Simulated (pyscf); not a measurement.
## Addition across a multiple bond or ene-type step: allene (H₂C=C=CH₂) + hydrogen chloride (HCl) → H₂C=C(CH₃)–Cl

Gas phase, singlet surface, charge 0. Bonds broken: Cl8–H9. Bonds formed: C1–H9, C2–Cl8. PySCF, gas phase, ωB97X-D3(BJ)/def2-SVP geometries. Correlated levels are frozen-core, on RHF or UHF. ΔMP2 is the change of the MP2 total energy from the triple- to the quadruple-zeta basis.

Transition state (Å):

```xyz
9

C     -1.6695    -0.3480     0.1700
C     -0.3453    -0.0775    -0.1230
C      0.9427     0.0052    -0.2644
H     -2.0113    -0.0835     1.1783
H     -2.0960    -1.2507    -0.2847
H      1.4216     0.7567    -0.8917
H      1.5450    -0.7298     0.2864
Cl    -1.2412     1.8667    -1.6226
H     -1.9383     0.6187    -0.5860
```

One imaginary mode, 1591i cm⁻¹; descent along it reached the two sides named, in the forms told below.

| bond | change | reactant side (Å) | saddle | product side |
|---|---|---|---|---|
| Cl8–H9 | breaks | 1.290 | 1.766 | 2.7 |
| C1–H9 | forms | 2.532 | 1.256 | 1.097 |
| C2–Cl8 | forms | 3.5 | 2.6 | 1.746 |

Electronic energies relative to the separated reactants (kcal/mol):

```json
[
 {"level": "ωB97X-D3(BJ)/def2-TZVP", "barrier": "37.3", "reaction energy": "-35.5", "reverse barrier": "72.8"},
 {"level": "PBE/def2-TZVP", "barrier": "30.4", "reaction energy": "-31.1", "reverse barrier": "61.6"},
 {"level": "r²SCAN/def2-TZVP", "barrier": "31.4", "reaction energy": "-32.8", "reverse barrier": "64.1"},
 {"level": "B3LYP-D3(BJ)/def2-TZVP", "barrier": "34.5", "reaction energy": "-30.6", "reverse barrier": "65.1"},
 {"level": "PBE0-D3(BJ)/def2-TZVP", "barrier": "33.1", "reaction energy": "-35.3", "reverse barrier": "68.4"},
 {"level": "M06-2X/def2-TZVP", "barrier": "38.5", "reaction energy": "-32.8", "reverse barrier": "71.3"},
 {"level": "ωB97M-D3(BJ)/def2-TZVP", "barrier": "37.6", "reaction energy": "-31.8", "reverse barrier": "69.4"},
 {"level": "HF/def2-TZVP", "barrier": "48.6", "reaction energy": "-27.5", "reverse barrier": "76.1"},
 {"level": "MP2/def2-QZVPP", "barrier": "40.1", "reaction energy": "-34.9", "reverse barrier": "75.0"},
 {"level": "CCSD/def2-TZVPP", "barrier": "44.8", "reaction energy": "-30.8", "reverse barrier": "75.6"},
 {"level": "CCSD(T)/def2-TZVPP", "barrier": "42.4", "reaction energy": "-31.3", "reverse barrier": "73.7"},
 {"level": "CCSD(T)/def2-TZVPP + ΔMP2(QZVPP)", "barrier": "40.7", "reaction energy": "-31.7", "reverse barrier": "72.4"}
]
```

With CCSD(T)/def2-TZVPP + ΔMP2(QZVPP) energies and thermal terms (ideal gas, 1 atm, RRHO with modes under 100 cm⁻¹ raised to 100, one conformer, R ln 2 for rigid chiral ones), in kcal/mol:

| T (K) | ΔH‡ | ΔG‡ | ΔH | ΔG |
|---|---|---|---|---|
| 298 | 39.6 | 48.5 | -27.5 | -17.9 |
| 600 | 39.6 | 57.5 | -27.9 | -7.9 |
| 900 | 40.0 | 66.4 | -27.6 | +2.1 |
| 1200 | 40.5 | 75.1 | -27.1 | +11.9 |

On the product side the descent keeps the mirror plane of the saddle and ends at the top of the methyl group's rotation barrier (a methyl hydrogen eclipses the C–Cl bond), not in a minimum. This point lies 2.5 kcal/mol over the lowest minimum found and 70.3 kcal/mol under the saddle at ωB97X-D3(BJ). One saddle was located; it need not be the lowest between these sides. The CCSD(T) − MP2 part came from the unnamed code, without density fitting, on the same reference.
